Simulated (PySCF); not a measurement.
Compound: methylisothiocyanate, C₂H₃NS.
SMILES with atom numbers: `[CH3:1][N:2]=[C:3]=[S:4]` (hydrogens: H5, H6, H7 on C1)

Level of theory: core-valence-separated Tamm–Dancoff BHandHLYP/aug-pcX-1 (pcseg-1 on H, def2-SVPD on S) in PySCF, non-relativistic, gas phase, PBE0-D3(BJ)/def2-SVP geometry. The energies are unshifted.

What does the C 1s absorption edge look like?

| E (eV) | f | core hole on | main final orbital |
| --- | --- | --- | --- |
| 285.25 | 0.1584 | C3 | LUMO+1/LUMO+2 (2 roots, f summed) |
| 287.09 | 0.0049 | C1 | LUMO (88 %) |
| 287.52 | 0.0499 | C1 | LUMO+1/LUMO+2 (2 roots, f summed) |
| 288.07 | 0.0277 | C1 | LUMO+3 (39 %) |
| 288.73 | 0.0240 | C1 | LUMO+4/LUMO+5 (2 roots, f summed) |
| 289.09 | 0.0011 | C3 | LUMO+3 (55 %) |
| 289.34 | 0.0325 | C1 | LUMO+3 (49 %) |
| 289.70 | 0.0014 | C3 | LUMO (44 %) |

The first line with a tenth or more of the strongest one's intensity is at 285.25 eV (f = 0.158, sum of 2), with the hole on C3 (isothiocyanate carbon). It is also the strongest listed.

Give energies, oscillator strengths and core holes at the N K edge.

```
E (eV)       f  core hole on                 main final orbital
399.10  0.0845            N2  LUMO+1/LUMO+2 (2 roots, f summed)
401.61  0.0014            N2                        LUMO (74 %)
402.30  0.0016            N2                      LUMO+3 (58 %)
403.10  0.0000            N2  LUMO+4/LUMO+5 (2 roots, f summed)
403.77  0.0116            N2                      LUMO+7 (43 %)
```

The first line with a tenth or more of the strongest one's intensity is at 399.10 eV (f = 0.084, sum of 2), with the hole on N2 (isothiocyanate nitrogen). It is also the strongest listed.

Roots within 0.03 eV whose holes lie on the same, on equivalent or on shared atoms are summed into one line, and the highest roots are left out, as the search may have cut off their partners. Final orbitals are the ground state's empty Kohn–Sham orbitals.

What is the summed oscillator strength of the listed C K lines, and their intensity-weighted mean energy?

Σf = 0.300 over 8 lines from 285.25 to 289.70 eV; the weighted mean is 286.67 eV. The strongest line holds 53 % of the sum.

The ionisation thresholds weren't computed; near and above them a finite basis only mimics Rydberg series and continuum.

Time: 6.5 s. Hardware: one thread of an Arm Neoverse N1, no GPU (shared host).
